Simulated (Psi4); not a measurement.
# HF/jun-cc-pV(D+d)Z (density fitting) run of C2H5B (SMILES BC=C)

Aim: the vertical ionisation energy of C2H5B at HF/jun-cc-pV(D+d)Z (density fitting), from 2 runs. 

The calculation is run with Psi4 1.11.

3 further runs of the same task are left out: 1 that didn't finish, 2 set aside as unsound or not needed.

### 1 The system as given

The species is C2H5B (8 atoms), meant as a singlet with charge 0. SMILES: `BC=C`. Geometry: relaxed at PBE0-D4/def2-TZVP.

Bond lengths: B1–C2 1.534 Å, C2–C3 1.339 Å, B1–H4 1.199 Å, B1–H5 1.197 Å, C2–H6 1.089 Å, C3–H7 1.086 Å, C3–H8 1.087 Å. Angles: B1–C2–C3 120.5°, B1–C2–H6 121.7°, C3–C2–H6 117.7°, C2–B1–H4 118.7°, C2–B1–H5 122.0°, C2–C3–H7 120.6°, C2–C3–H8 123.0°, H4–B1–H5 119.3°, H7–C3–H8 116.4°.

### 2 The charge distribution at HF/jun-cc-pV(D+d)Z (density fitting)

calc.dat

```
memory 1600 mb

molecule system {
  0 1
  B     -0.619200     0.876300    -0.693900
  C      0.322000     0.273500     0.357500
  C      0.459500    -1.054300     0.465500
  H     -1.226400     0.135900    -1.414800
  H     -0.762800     2.058300    -0.813400
  H      0.897400     0.899500     1.037300
  H     -0.092700    -1.722500    -0.189400
  H      1.114300    -1.523800     1.195500
}

set scf_type disk_df

e_tot, wfn = energy('scf/jun-cc-pV(D+d)Z', return_wfn=True)
oeprop(wfn, 'WIBERG_LOWDIN_INDICES', 'ESP_AT_NUCLEI', title='SCF')
```

Command:

```
psi4 -i calc.dat -o calc.out -n 1
```

calc.out:

```text
Psi4 1.11 release

   => Loading Basis Set <=

    Name: JUN-CC-PV(D+D)Z
    Role: ORBITAL
    Keyword: BASIS

         ---------------------------------------------------------
                                   SCF
                              RHF Reference
                        1 Threads,   1525 MiB Core
         ---------------------------------------------------------

  ==> Geometry <==

    Molecular point group: c1
    Full point group: C1

    Geometry (in Angstrom), charge = 0, multiplicity = 1:

       Center              X                  Y                   Z               Mass
    ------------   -----------------  -----------------  -----------------  -----------------
         B           -0.681381932511     0.873202245970    -0.745097935052    11.009305360000
         C            0.259818067489     0.270402245970     0.306302064948    12.000000000000
         C            0.397318067489    -1.057397754030     0.414302064948    12.000000000000
         H           -1.288581932511     0.132802245970    -1.465997935052     1.007825032230
         H           -0.824981932511     2.055202245970    -0.864597935052     1.007825032230
         H            0.835218067489     0.896402245970     0.986102064948     1.007825032230
         H           -0.154881932511    -1.725597754030    -0.240597935052     1.007825032230
         H            1.052118067489    -1.526897754030     1.144302064948     1.007825032230

  Running in c1 symmetry.

  Rotational constants: A =      1.61635  B =      0.34203  C =      0.28229 [cm^-1]
  Rotational constants: A =  48457.09703  B =  10253.66076  C =   8462.88931 [MHz]
  Nuclear repulsion =   58.087442208705703

  Charge       = 0
  Multiplicity = 1
  Electrons    = 22
  Nalpha       = 11
  Nbeta        = 11

  ==> Algorithm <==

  SCF Algorithm Type is DISK_DF.
  DIIS enabled.
  MOM disabled.
  Fractional occupation disabled.
  Guess Type is SAD.
  Energy threshold   = 1.00e-06
  Density threshold  = 1.00e-06
  Integral threshold = 1.00e-12

  ==> Primary Basis <==

  Basis Set: JUN-CC-PV(D+D)Z
    Blend: JUN-CC-PV(D+D)Z
    Number of shells: 39
    Number of basis functions: 79
    Number of Cartesian functions: 82
    Spherical Harmonics?: true
    Max angular momentum: 2

   => Loading Basis Set <=

    Name: (JUN-CC-PV(D+D)Z AUX)
    Role: JKFIT
    Keyword: DF_BASIS_SCF

  ==> Integral Setup <==

  ==> DiskDFJK: Density-Fitted J/K Matrices <==

    J tasked:                  Yes
    K tasked:                  Yes
    wK tasked:                  No
    Integrals threads:           1
    Memory [MiB]:             1144
    Algorithm:                Core
    Integral Cache:           NONE
    Schwarz Cutoff:          1E-12
    Fitting Condition:       1E-10

   => Auxiliary Basis Set <=

  Basis Set: (JUN-CC-PV(D+D)Z AUX)
    Blend: JUN-CC-PVDZ-JKFIT
    Number of shells: 126
    Number of basis functions: 352
    Number of Cartesian functions: 398
    Spherical Harmonics?: true
    Max angular momentum: 3

  Minimum eigenvalue in the overlap matrix is 3.4953459288E-04.
  Reciprocal condition number of the overlap matrix is 4.7177726526E-05.
    Using symmetric orthogonalization.

  ==> Pre-Iterations <==

  SCF Guess: Superposition of Atomic Densities via on-the-fly atomic UHF (no occupation information).

   -------------------------
    Irrep   Nso     Nmo
   -------------------------
     A         79      79
   -------------------------
    Total      79      79
   -------------------------

  ==> Iterations <==

                           Total Energy        Delta E     RMS |[F,P]|

   @DF-RHF iter SAD:  -102.27463346327282   -1.02275e+02   0.00000e+00
   @DF-RHF iter   1:  -103.21415756843811   -9.39524e-01   4.57436e-03 ADIIS/DIIS
   @DF-RHF iter   2:  -103.28491192688927   -7.07544e-02   1.99145e-03 ADIIS/DIIS
   @DF-RHF iter   3:  -103.29873608982719   -1.38242e-02   3.63256e-04 ADIIS/DIIS
   @DF-RHF iter   4:  -103.29946148116538   -7.25391e-04   1.17709e-04 ADIIS/DIIS
   @DF-RHF iter   5:  -103.29951790974810   -5.64286e-05   2.17818e-05 DIIS
   @DF-RHF iter   6:  -103.29952369588783   -5.78614e-06   1.17491e-05 DIIS
   @DF-RHF iter   7:  -103.29952484823701   -1.15235e-06   4.11465e-06 DIIS
   @DF-RHF iter   8:  -103.29952504157606   -1.93339e-07   7.75405e-07 DIIS
  Energy and wave function converged.

  ==> Post-Iterations <==

    Orbital Energies [Eh]
    ---------------------

    Doubly Occupied:

       1A    -11.265205     2A    -11.219657     3A     -7.601129
       4A     -1.047222     5A     -0.805872     6A     -0.688558
       7A     -0.625413     8A     -0.562427     9A     -0.474721
      10A     -0.468053    11A     -0.390627

    Virtual:

      12A      0.043184    13A      0.053031    14A      0.060122
      15A      0.063252    16A      0.071808    17A      0.090640
      18A      0.115930    19A      0.143213    20A      0.145881
      21A      0.158024    22A      0.174526    23A      0.221315
      24A      0.235969    25A      0.242263    26A      0.292967
      27A      0.310224    28A      0.332311    29A      0.359160
      30A      0.366973    31A      0.402855    32A      0.503628
      33A      0.555828    34A      0.586721    35A      0.637996
      36A      0.719419    37A      0.768264    38A      0.803167
      39A      0.821628    40A      0.851219    41A      0.883481
      42A      0.903762    43A      0.920653    44A      0.931811
      45A      0.966720    46A      0.969447    47A      1.015818
      48A      1.054487    49A      1.119799    50A      1.201914
      51A      1.235383    52A      1.274604    53A      1.296459
      54A      1.420534    55A      1.497668    56A      1.561079
      57A      1.627980    58A      1.710914    59A      1.756556
      60A      1.847372    61A      1.866398    62A      1.888077
      63A      1.912429    64A      1.959446    65A      1.996681
      66A      2.027467    67A      2.028412    68A      2.221595
      69A      2.252415    70A      2.333687    71A      2.350887
      72A      2.463955    73A      2.552730    74A      2.620526
      75A      2.659183    76A      2.792050    77A      2.863956
      78A      3.069465    79A      3.314598

    Final Occupation by Irrep:
              A
    DOCC [    11 ]
    NA   [    11 ]
    NB   [    11 ]

  @DF-RHF Final Energy:  -103.29952504157606

   => Energetics <=

    Nuclear Repulsion Energy =             58.0874422087057027
    One-Electron Energy =                -252.4760932239453837
    Two-Electron Energy =                  91.0891259736636130
    Total Energy =                       -103.2995250415760609

Computation Completed

Properties will be evaluated at   0.000000,   0.000000,   0.000000 [a0]

Properties computed using the SCF density matrix

 Multipole Moments:

 ------------------------------------------------------------------------------------
     Multipole            Electronic (a.u.)      Nuclear  (a.u.)        Total (a.u.)
 ------------------------------------------------------------------------------------

 L = 1.  Multiply by 2.5417464519 to convert [e a0] to [Debye]
 Dipole X            :         -0.0747125            0.2925249            0.2178123
 Dipole Y            :          0.6468646           -0.9903121           -0.3434475
 Dipole Z            :         -0.0613940            0.2973398            0.2359457
 Magnitude           :                                                    0.4701795

 ------------------------------------------------------------------------------------

	total time  =          1 seconds =       0.02 minutes

Properties will be evaluated at   0.000000,   0.000000,   0.000000 [a0]

Properties computed using the SCF density matrix

 Electrostatic potentials at the nuclear coordinates:
 ---------------------------------------------
   Center     Electrostatic Potential (a.u.)
 ---------------------------------------------
    1  B           -11.435789494283
    2  C           -14.751522394762
    3  C           -14.705407703248
    4  H            -1.154820021107
    5  H            -1.155116555181
    6  H            -1.104010082253
    7  H            -1.083615248312
    8  H            -1.081580024509
 ---------------------------------------------

  Wiberg Bond Indices using Orthogonal Lowdin Orbitals:

  Irrep: 1 Size: 8 x 8

                 1                   2                   3                   4                   5

    1     0.00000000000000     1.26780006601163     0.30407582970266     0.91838218801263     0.93118044873013
    2     1.26780006601163     0.00000000000000     2.03677233397950     0.07131159683600     0.08022657727002
    3     0.30407582970266     2.03677233397950     0.00000000000000     0.03003313854060     0.01390643252320
    4     0.91838218801263     0.07131159683600     0.03003313854060     0.00000000000000     0.02151059473488
    5     0.93118044873013     0.08022657727002     0.01390643252320     0.02151059473488     0.00000000000000
    6     0.07790358042853     0.89455225507028     0.09955334599932     0.00506543234556     0.00195222504241
    7     0.02333991593817     0.09270462000806     0.92681384637517     0.00209725142226     0.00070897558496
    8     0.01812372586598     0.09729137013422     0.93523748090412     0.00064983691651     0.00051708607720

                 6                   7                   8

    1     0.07790358042853     0.02333991593817     0.01812372586598
    2     0.89455225507028     0.09270462000806     0.09729137013422
    3     0.09955334599932     0.92681384637517     0.93523748090412
    4     0.00506543234556     0.00209725142226     0.00064983691651
    5     0.00195222504241     0.00070897558496     0.00051708607720
    6     0.00000000000000     0.01028478705999     0.00484322649836
    7     0.01028478705999     0.00000000000000     0.03117842182614
    8     0.00484322649836     0.03117842182614     0.00000000000000

  Atomic Valences:

 #  #
 Irrep: 1
      1:    3.540805754689730
      2:    4.540658819309708
      3:    4.346392408024577
      4:    1.049050038808445
      5:    1.050002339962808
      6:    1.094154852444456
      7:    1.087127818214755
      8:    1.087841148222514

    Psi4 run time: 0:00:00.67
```

It took 1.4 s on 1 thread of Intel Xeon 6975P-C (Granite Rapids), shared host; peak memory 0.23 GiB.

[end of part 1 of 2]
